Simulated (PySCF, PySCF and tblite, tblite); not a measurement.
# C₃H₈S: conformers and averaged spectra, part 2 of 4

PySCF and tblite. Atoms count from 0. Earlier steps stand in the parts before.

### 10 Shieldings, conformer 1: PBE0/pcSseg-1 in cyclohexane

The job: settings as JSON, then the geometry in Å.

```
{"job": {"xc": "PBE0", "basis": "pcSseg-1", "solvent": "cyclohexane", "kind": "nmr", "pop": false}, "charge": 0, "multiplicity": 1}
C     -1.430742    -0.405216    -0.448346
C     -0.768571     0.487601     0.584553
S      0.699778     1.377277    -0.002871
C      1.867887     0.013444    -0.177340
H     -2.339571    -0.871590    -0.034825
H     -0.762405    -1.218276    -0.770686
H     -1.712519     0.172210    -1.341279
H     -1.455894     1.285862     0.906585
H     -0.498136    -0.078833     1.491867
H      2.827903     0.456199    -0.478816
H      2.012365    -0.515144     0.778158
H      1.561101    -0.704219    -0.952953
```

What it wrote:

```text
coarse grid: 9848 points
cycle   1  E = -516.9545703828  dE =  1.037e-01  |g| = 2.750e-01  |ddm| = 2.879e+00
cycle   2  E = -516.9570003901  dE = -2.430e-03  |g| = 2.735e-01  |ddm| = 5.274e-01
cycle   3  E = -516.9761879466  dE = -1.919e-02  |g| = 3.153e-02  |ddm| = 2.305e-01
cycle   4  E = -516.9764150331  dE = -2.271e-04  |g| = 1.384e-02  |ddm| = 5.278e-02
cycle   5  E = -516.9764594369  dE = -4.440e-05  |g| = 2.973e-03  |ddm| = 1.757e-02
cycle   6  E = -516.9764612093  dE = -1.772e-06  |g| = 9.263e-04  |ddm| = 2.972e-03
final grid: 88352 points
cycle   7  E = -517.0032322731  dE = -1.527e-05  |g| = 8.090e-03  |ddm| = 1.937e-02
cycle   8  E = -517.0032230568  dE =  9.216e-06  |g| = 1.011e-02  |ddm| = 1.408e-02
cycle   9  E = -517.0032484721  dE = -2.542e-05  |g| = 3.370e-04  |ddm| = 8.155e-03
cycle  10  E = -517.0032484988  dE = -2.669e-08  |g| = 1.162e-04  |ddm| = 4.008e-04
cycle  11  E = -517.0032485018  dE = -2.981e-09  |g| = 3.321e-05  |ddm| = 1.017e-04
cycle  12  E = -517.0032485021  dE = -2.738e-10  |g| = 8.265e-06  |ddm| = 3.973e-05
converged SCF energy = -517.0032485021

GIAO shielding tensors (ppm)
atom      isotropic    diamagn.    paramagn.     s11        s22        s33       span
  0 C      169.227     247.815     -78.588    146.830    174.688    186.164     39.333
  1 C      152.051     248.887     -96.836    139.202    146.603    170.348     31.146
  2 S      547.755    1056.299    -508.544    446.622    466.001    730.642    284.019
  3 C      167.080     249.919     -82.839    148.701    165.087    187.453     38.751
  4 H       29.996      28.590       1.406     25.181     27.109     37.696     12.515
  5 H       29.858      30.571      -0.713     24.967     29.918     34.690      9.722
  6 H       30.364      29.306       1.058     26.390     28.263     36.438     10.047
  7 H       28.992      29.770      -0.778     22.969     27.755     36.252     13.283
  8 H       28.974      30.763      -1.789     23.204     28.519     35.199     11.994
  9 H       29.409      28.349       1.059     24.501     26.301     37.424     12.923
 10 H       29.540      29.706      -0.166     24.709     26.865     37.046     12.337
 11 H       28.925      30.253      -1.328     23.394     27.774     35.607     12.213
```

It took 6 s on 1 thread of Arm Neoverse V2, shared host; peak memory 0.58 GiB.

This run: HOMO -6.32 eV, LUMO 1.27 eV; dipole 1.93 D.

### 11 Single-point energy, conformer 1: PBE0/def2-TZVP in cyclohexane

The job, as its differences from that of step 10:

```diff
@@ -1,2 +1,2 @@
-{"job": {"xc": "PBE0", "basis": "pcSseg-1", "solvent": "cyclohexane", "kind": "nmr", "pop": false}, "charge": 0, "multiplicity": 1}
+{"job": {"xc": "PBE0", "basis": "def2-TZVP", "solvent": "cyclohexane", "kind": "sp"}, "charge": 0, "multiplicity": 1}
 C     -1.430742    -0.405216    -0.448346
```

What it wrote:

```text
coarse grid: 9848 points
cycle   1  E = -517.0755320356  dE =  9.035e-02  |g| = 3.000e-01  |ddm| = 2.315e+00
cycle   2  E = -517.0763073485  dE = -7.753e-04  |g| = 3.059e-01  |ddm| = 5.565e-01
cycle   3  E = -517.1001443914  dE = -2.384e-02  |g| = 3.656e-02  |ddm| = 2.524e-01
cycle   4  E = -517.1004246316  dE = -2.802e-04  |g| = 1.788e-02  |ddm| = 4.476e-02
cycle   5  E = -517.1005013709  dE = -7.674e-05  |g| = 3.478e-03  |ddm| = 1.599e-02
cycle   6  E = -517.1005036255  dE = -2.255e-06  |g| = 1.145e-03  |ddm| = 3.076e-03
final grid: 88352 points
cycle   7  E = -517.0942090687  dE = -3.662e-05  |g| = 9.127e-03  |ddm| = 3.916e-02
cycle   8  E = -517.0941981062  dE =  1.096e-05  |g| = 1.105e-02  |ddm| = 1.209e-02
cycle   9  E = -517.0942271028  dE = -2.900e-05  |g| = 6.043e-04  |ddm| = 7.131e-03
cycle  10  E = -517.0942271899  dE = -8.710e-08  |g| = 1.705e-04  |ddm| = 5.156e-04
cycle  11  E = -517.0942271965  dE = -6.621e-09  |g| = 5.036e-05  |ddm| = 1.447e-04
cycle  12  E = -517.0942271971  dE = -5.971e-10  |g| = 1.388e-05  |ddm| = 4.646e-05
converged SCF energy = -517.0942271971
```

It took 5.6 s on 1 thread of Arm Neoverse V2, shared host; peak memory 0.8 GiB.

This run: HOMO -6.27 eV, LUMO 1.07 eV; dipole 1.86 D.

### 12 Shieldings, conformer 2: PBE0/pcSseg-1 in cyclohexane

The job: settings as JSON, then the geometry in Å.

```
{"job": {"xc": "PBE0", "basis": "pcSseg-1", "solvent": "cyclohexane", "kind": "nmr", "pop": false}, "charge": 0, "multiplicity": 1}
C     -2.007393     0.056928    -0.012945
C     -0.542977    -0.198506    -0.315481
S      0.464716     1.191162     0.273653
C      2.096159     0.615785    -0.230014
H     -2.362298     0.970036    -0.514123
H     -2.173377     0.178788     1.068466
H     -2.626469    -0.784162    -0.359440
H     -0.198434    -1.123555     0.176854
H     -0.384527    -0.321056    -1.400294
H      2.360152    -0.334270     0.260590
H      2.162266     0.493752    -1.322231
H      2.819990     1.381816     0.080969
```

What it wrote:

```text
coarse grid: 9848 points
cycle   1  E = -516.9549146665  dE =  1.065e-01  |g| = 2.702e-01  |ddm| = 2.891e+00
cycle   2  E = -516.9579358268  dE = -3.021e-03  |g| = 2.643e-01  |ddm| = 5.261e-01
cycle   3  E = -516.9760261382  dE = -1.809e-02  |g| = 2.566e-02  |ddm| = 2.233e-01
cycle   4  E = -516.9761585838  dE = -1.324e-04  |g| = 1.347e-02  |ddm| = 4.318e-02
cycle   5  E = -516.9762021656  dE = -4.358e-05  |g| = 2.888e-03  |ddm| = 1.702e-02
cycle   6  E = -516.9762038925  dE = -1.727e-06  |g| = 1.029e-03  |ddm| = 2.710e-03
final grid: 88352 points
cycle   7  E = -517.0028033181  dE = -1.549e-05  |g| = 8.035e-03  |ddm| = 1.941e-02
cycle   8  E = -517.0027961030  dE =  7.215e-06  |g| = 9.669e-03  |ddm| = 1.353e-02
cycle   9  E = -517.0028191756  dE = -2.307e-05  |g| = 3.543e-04  |ddm| = 7.673e-03
cycle  10  E = -517.0028192052  dE = -2.966e-08  |g| = 1.202e-04  |ddm| = 4.044e-04
cycle  11  E = -517.0028192086  dE = -3.319e-09  |g| = 2.312e-05  |ddm| = 9.479e-05
cycle  12  E = -517.0028192087  dE = -1.262e-10  |g| = 7.706e-06  |ddm| = 2.700e-05
converged SCF energy = -517.0028192087

GIAO shielding tensors (ppm)
atom      isotropic    diamagn.    paramagn.     s11        s22        s33       span
  0 C      170.155     245.826     -75.670    159.102    164.079    187.285     28.184
  1 C      149.495     250.947    -101.453    126.396    151.496    170.592     44.196
  2 S      564.884    1057.253    -492.369    424.848    473.907    795.897    371.049
  3 C      163.857     249.775     -85.918    149.260    156.621    185.689     36.429
  4 H       30.110      28.602       1.508     25.692     28.432     36.206     10.514
  5 H       30.113      28.885       1.228     25.681     28.457     36.199     10.518
  6 H       29.899      27.952       1.947     25.234     26.981     37.481     12.247
  7 H       28.927      31.945      -3.018     23.931     28.153     34.696     10.765
  8 H       28.950      31.583      -2.633     23.968     28.193     34.689     10.722
  9 H       29.219      29.904      -0.685     24.173     27.012     36.472     12.299
 10 H       29.214      29.538      -0.324     24.139     27.023     36.481     12.342
 11 H       29.378      28.297       1.081     24.427     26.154     37.553     13.126
```

It took 5.9 s on 1 thread of Arm Neoverse V2, shared host; peak memory 0.61 GiB.

Key values: HOMO -6.29 eV, LUMO 1.02 eV; dipole 1.89 D.

### 13 Single-point energy, conformer 2: PBE0/def2-TZVP in cyclohexane

The job, as its differences from that of step 12:

```diff
@@ -1,2 +1,2 @@
-{"job": {"xc": "PBE0", "basis": "pcSseg-1", "solvent": "cyclohexane", "kind": "nmr", "pop": false}, "charge": 0, "multiplicity": 1}
+{"job": {"xc": "PBE0", "basis": "def2-TZVP", "solvent": "cyclohexane", "kind": "sp"}, "charge": 0, "multiplicity": 1}
 C     -2.007393     0.056928    -0.012945
```

What it wrote:

```text
coarse grid: 9848 points
cycle   1  E = -517.0768722982  dE =  9.265e-02  |g| = 2.944e-01  |ddm| = 2.322e+00
cycle   2  E = -517.0787866394  dE = -1.914e-03  |g| = 2.928e-01  |ddm| = 5.513e-01
cycle   3  E = -517.1008586335  dE = -2.207e-02  |g| = 2.941e-02  |ddm| = 2.315e-01
cycle   4  E = -517.1010065617  dE = -1.479e-04  |g| = 1.735e-02  |ddm| = 4.071e-02
cycle   5  E = -517.1010809978  dE = -7.444e-05  |g| = 3.257e-03  |ddm| = 1.646e-02
cycle   6  E = -517.1010831015  dE = -2.104e-06  |g| = 1.206e-03  |ddm| = 2.829e-03
final grid: 88352 points
cycle   7  E = -517.0943125230  dE = -3.601e-05  |g| = 9.392e-03  |ddm| = 3.570e-02
cycle   8  E = -517.0943031189  dE =  9.404e-06  |g| = 1.098e-02  |ddm| = 1.277e-02
cycle   9  E = -517.0943314291  dE = -2.831e-05  |g| = 5.739e-04  |ddm| = 7.462e-03
cycle  10  E = -517.0943315045  dE = -7.532e-08  |g| = 2.053e-04  |ddm| = 5.199e-04
cycle  11  E = -517.0943315144  dE = -9.932e-09  |g| = 3.853e-05  |ddm| = 1.402e-04
cycle  12  E = -517.0943315147  dE = -3.264e-10  |g| = 1.091e-05  |ddm| = 3.506e-05
converged SCF energy = -517.0943315147
```

Wall time 5.5 s (1 thread of Arm Neoverse V2, shared host); peak memory 0.78 GiB.

In short: HOMO -6.24 eV, LUMO 0.84 eV; dipole 1.83 D.

### 14 Boltzmann average: properties at PBE0/pcSseg-1 in cyclohexane

The job: settings as JSON, then the geometry in Å.

```
{"job": {"study": "conf", "smiles": "CCSC", "search": {"seed": 3863, "n_embed": 90, "ff_keep": 14, "window": 4.0, "nmax": 5, "temps": [150, 200, 250, 298.15, 400], "t_ref": 298.15, "order": 0.0005, "geom": true}, "level": {"nmr": {"xc": "PBE0", "basis": "pcSseg-1", "solvent": "cyclohexane"}, "sp": {"xc": "PBE0", "basis": "def2-TZVP", "solvent": "cyclohexane"}}, "kind": "conf"}, "charge": 0, "multiplicity": 1}
C     -1.430742    -0.405216    -0.448346
C     -0.768571     0.487601     0.584553
S      0.699778     1.377277    -0.002871
C      1.867887     0.013444    -0.177340
H     -2.339571    -0.871590    -0.034825
H     -0.762405    -1.218276    -0.770686
H     -1.712519     0.172210    -1.341279
H     -1.455894     1.285862     0.906585
H     -0.498136    -0.078833     1.491867
H      2.827903     0.456199    -0.478816
H      2.012365    -0.515144     0.778158
H      1.561101    -0.704219    -0.952953
```

What it wrote:

```text
conformer  sym    E(xTB)   E(DFT)   G(298.15 K)  weight  dipole/D
    1     C1      0.000    0.000    0.000   0.6661    1.856
    2     Cs      0.805    0.130    0.409   0.3339    1.829

mean shielding (ppm) by class
class atoms           150 K      200 K      250 K   298.15 K      400 K
  0 C  0            169.513    169.525    169.532    169.537    169.543
  1 C  1            151.264    151.231    151.211    151.198    151.182
  2 S  2            553.027     553.25    553.387    553.474    553.576
  3 C  3            166.088    166.046     166.02    166.004    165.985
  4 H  4,5,6         30.063     30.062     30.062     30.062     30.062
  5 H  7,8           28.969     28.969     28.968     28.968     28.968
  6 H  9,10,11       29.285     29.284     29.284     29.284     29.284
```

It took 23 s on 1 thread of Arm Neoverse V2, shared host. This counts the runs that the step sums up.

Against the first level, at 298 K (shifts, ppm; largest changes first):

```csv
atoms,PBE0/pcSseg-1,PBE0/pcSseg-1 in cyclohexane,change
S2,-51,-58,-7
C0,15.0,15.3,+0.3
C1,33.5,33.6,+0.1
C3,18.9,18.8,-0.1
"H7, H8",2.23,2.29,+0.06
"H9, H10, H11",1.92,1.97,+0.05
"H4, H5, H6",1.18,1.20,+0.01
```

Weights: from PBE0/def2-TZVP energies 1: 65 %, 2: 35 %; from PBE0/def2-TZVP in cyclohexane energies 1: 67 %, 2: 33 % (with a dispersion term where the level has one and the same thermal terms, so they don't follow from the SCF energies alone). Times: 23 s and 23 s.

### 15 Shieldings, conformer 1: PBE0/pcSseg-1 in chloroform

The job: settings as JSON, then the geometry in Å.

```
{"job": {"xc": "PBE0", "basis": "pcSseg-1", "solvent": "chloroform", "kind": "nmr", "pop": false}, "charge": 0, "multiplicity": 1}
C     -1.430742    -0.405216    -0.448346
C     -0.768571     0.487601     0.584553
S      0.699778     1.377277    -0.002871
C      1.867887     0.013444    -0.177340
H     -2.339571    -0.871590    -0.034825
H     -0.762405    -1.218276    -0.770686
H     -1.712519     0.172210    -1.341279
H     -1.455894     1.285862     0.906585
H     -0.498136    -0.078833     1.491867
H      2.827903     0.456199    -0.478816
H      2.012365    -0.515144     0.778158
H      1.561101    -0.704219    -0.952953
```

What it wrote:

```text
coarse grid: 9848 points
cycle   1  E = -516.9568703708  dE =  1.015e-01  |g| = 2.727e-01  |ddm| = 2.878e+00
cycle   2  E = -516.9591432456  dE = -2.273e-03  |g| = 2.707e-01  |ddm| = 5.116e-01
cycle   3  E = -516.9778982763  dE = -1.876e-02  |g| = 3.070e-02  |ddm| = 2.236e-01
cycle   4  E = -516.9781137167  dE = -2.154e-04  |g| = 1.321e-02  |ddm| = 4.910e-02
cycle   5  E = -516.9781527406  dE = -3.902e-05  |g| = 2.844e-03  |ddm| = 1.621e-02
cycle   6  E = -516.9781543697  dE = -1.629e-06  |g| = 8.843e-04  |ddm| = 2.723e-03
final grid: 88352 points
cycle   7  E = -517.0049134666  dE = -1.539e-05  |g| = 8.065e-03  |ddm| = 1.933e-02
cycle   8  E = -517.0049049074  dE =  8.559e-06  |g| = 9.975e-03  |ddm| = 1.388e-02
cycle   9  E = -517.0049295997  dE = -2.469e-05  |g| = 3.063e-04  |ddm| = 7.868e-03
cycle  10  E = -517.0049296206  dE = -2.088e-08  |g| = 1.169e-04  |ddm| = 3.478e-04
cycle  11  E = -517.0049296237  dE = -3.106e-09  |g| = 2.984e-05  |ddm| = 1.001e-04
cycle  12  E = -517.0049296240  dE = -2.196e-10  |g| = 7.747e-06  |ddm| = 3.486e-05
converged SCF energy = -517.0049296240

GIAO shielding tensors (ppm)
atom      isotropic    diamagn.    paramagn.     s11        s22        s33       span
  0 C      169.327     247.872     -78.544    146.773    174.770    186.439     39.666
  1 C      152.288     248.947     -96.658    139.241    146.756    170.868     31.627
  2 S      553.742    1056.514    -502.772    449.598    473.754    737.873    288.276
  3 C      167.457     249.929     -82.473    148.945    165.519    187.906     38.961
  4 H       29.949      28.535       1.415     25.126     27.031     37.692     12.566
  5 H       29.803      30.510      -0.707     24.900     29.851     34.658      9.758
  6 H       30.393      29.337       1.056     26.409     28.302     36.470     10.061
  7 H       28.949      29.724      -0.775     22.890     27.694     36.263     13.373
  8 H       28.909      30.688      -1.780     23.117     28.427     35.183     12.066
  9 H       29.375      28.284       1.091     24.410     26.246     37.470     13.061
 10 H       29.473      29.615      -0.142     24.605     26.784     37.031     12.426
 11 H       28.864      30.148      -1.284     23.304     27.703     35.584     12.281
```

Wall time 6 s (1 thread of Arm Neoverse V2, shared host); peak memory 0.61 GiB.

Key values: HOMO -6.38 eV, LUMO 1.27 eV; dipole 2.13 D.

### 16 Single-point energy, conformer 1: PBE0/def2-TZVP in chloroform

The job, as its differences from that of step 15:

```diff
@@ -1,2 +1,2 @@
-{"job": {"xc": "PBE0", "basis": "pcSseg-1", "solvent": "chloroform", "kind": "nmr", "pop": false}, "charge": 0, "multiplicity": 1}
+{"job": {"xc": "PBE0", "basis": "def2-TZVP", "solvent": "chloroform", "kind": "sp"}, "charge": 0, "multiplicity": 1}
 C     -1.430742    -0.405216    -0.448346
```

What it wrote:

```text
coarse grid: 9848 points
cycle   1  E = -517.0779104300  dE =  8.808e-02  |g| = 2.973e-01  |ddm| = 2.315e+00
cycle   2  E = -517.0786554464  dE = -7.450e-04  |g| = 3.022e-01  |ddm| = 5.391e-01
cycle   3  E = -517.1018794592  dE = -2.322e-02  |g| = 3.521e-02  |ddm| = 2.397e-01
cycle   4  E = -517.1021420643  dE = -2.626e-04  |g| = 1.680e-02  |ddm| = 4.243e-02
cycle   5  E = -517.1022073781  dE = -6.531e-05  |g| = 3.336e-03  |ddm| = 1.514e-02
cycle   6  E = -517.1022094766  dE = -2.099e-06  |g| = 1.066e-03  |ddm| = 2.827e-03
final grid: 88352 points
cycle   7  E = -517.0959035133  dE = -3.675e-05  |g| = 9.130e-03  |ddm| = 3.915e-02
cycle   8  E = -517.0958933912  dE =  1.012e-05  |g| = 1.091e-02  |ddm| = 1.202e-02
cycle   9  E = -517.0959215665  dE = -2.818e-05  |g| = 5.546e-04  |ddm| = 6.983e-03
cycle  10  E = -517.0959216366  dE = -7.012e-08  |g| = 1.689e-04  |ddm| = 4.630e-04
cycle  11  E = -517.0959216432  dE = -6.577e-09  |g| = 4.691e-05  |ddm| = 1.464e-04
cycle  12  E = -517.0959216437  dE = -5.175e-10  |g| = 1.307e-05  |ddm| = 4.219e-05
converged SCF energy = -517.0959216437
```

It took 5.5 s on 1 thread of Arm Neoverse V2, shared host; peak memory 0.79 GiB.

In short: HOMO -6.32 eV, LUMO 1.08 eV; dipole 2.08 D.

### 17 Shieldings, conformer 2: PBE0/pcSseg-1 in chloroform

The job: settings as JSON, then the geometry in Å.

```
{"job": {"xc": "PBE0", "basis": "pcSseg-1", "solvent": "chloroform", "kind": "nmr", "pop": false}, "charge": 0, "multiplicity": 1}
C     -2.007393     0.056928    -0.012945
C     -0.542977    -0.198506    -0.315481
S      0.464716     1.191162     0.273653
C      2.096159     0.615785    -0.230014
H     -2.362298     0.970036    -0.514123
H     -2.173377     0.178788     1.068466
H     -2.626469    -0.784162    -0.359440
H     -0.198434    -1.123555     0.176854
H     -0.384527    -0.321056    -1.400294
H      2.360152    -0.334270     0.260590
H      2.162266     0.493752    -1.322231
H      2.819990     1.381816     0.080969
```

What it wrote:

```text
coarse grid: 9848 points
cycle   1  E = -516.9572282258  dE =  1.043e-01  |g| = 2.674e-01  |ddm| = 2.890e+00
cycle   2  E = -516.9602359824  dE = -3.008e-03  |g| = 2.600e-01  |ddm| = 5.046e-01
cycle   3  E = -516.9776682847  dE = -1.743e-02  |g| = 2.556e-02  |ddm| = 2.137e-01
cycle   4  E = -516.9778039140  dE = -1.356e-04  |g| = 1.286e-02  |ddm| = 4.146e-02
cycle   5  E = -516.9778422441  dE = -3.833e-05  |g| = 2.704e-03  |ddm| = 1.586e-02
cycle   6  E = -516.9778437290  dE = -1.485e-06  |g| = 9.791e-04  |ddm| = 2.480e-03
final grid: 88352 points
cycle   7  E = -517.0044324215  dE = -1.571e-05  |g| = 7.933e-03  |ddm| = 1.928e-02
cycle   8  E = -517.0044258249  dE =  6.597e-06  |g| = 9.466e-03  |ddm| = 1.319e-02
cycle   9  E = -517.0044478974  dE = -2.207e-05  |g| = 3.178e-04  |ddm| = 7.355e-03
cycle  10  E = -517.0044479201  dE = -2.271e-08  |g| = 1.190e-04  |ddm| = 3.446e-04
cycle  11  E = -517.0044479234  dE = -3.304e-09  |g| = 2.019e-05  |ddm| = 9.289e-05
cycle  12  E = -517.0044479235  dE = -9.470e-11  |g| = 7.046e-06  |ddm| = 2.209e-05
converged SCF energy = -517.0044479235

GIAO shielding tensors (ppm)
atom      isotropic    diamagn.    paramagn.     s11        s22        s33       span
  0 C      170.252     245.961     -75.709    159.138    164.131    187.488     28.350
  1 C      149.681     250.941    -101.260    125.960    152.050    171.033     45.072
  2 S      570.417    1057.457    -487.040    427.248    481.902    802.102    374.855
  3 C      164.251     249.756     -85.505    149.327    157.221    186.205     36.878
  4 H       30.130      28.633       1.497     25.705     28.456     36.229     10.524
  5 H       30.133      28.918       1.215     25.695     28.481     36.223     10.528
  6 H       29.843      27.905       1.939     25.168     26.897     37.466     12.298
  7 H       28.855      31.863      -3.008     23.803     28.095     34.667     10.864
  8 H       28.877      31.509      -2.631     23.838     28.134     34.660     10.822
  9 H       29.155      29.798      -0.644     24.073     26.935     36.456     12.383
 10 H       29.151      29.440      -0.289     24.041     26.947     36.465     12.425
 11 H       29.343      28.219       1.125     24.333     26.098     37.599     13.265
```

Wall time 6 s (1 thread of Arm Neoverse V2, shared host); peak memory 0.61 GiB.

In short: HOMO -6.35 eV, LUMO 1.02 eV; dipole 2.09 D.

[end of part 2 of 4]
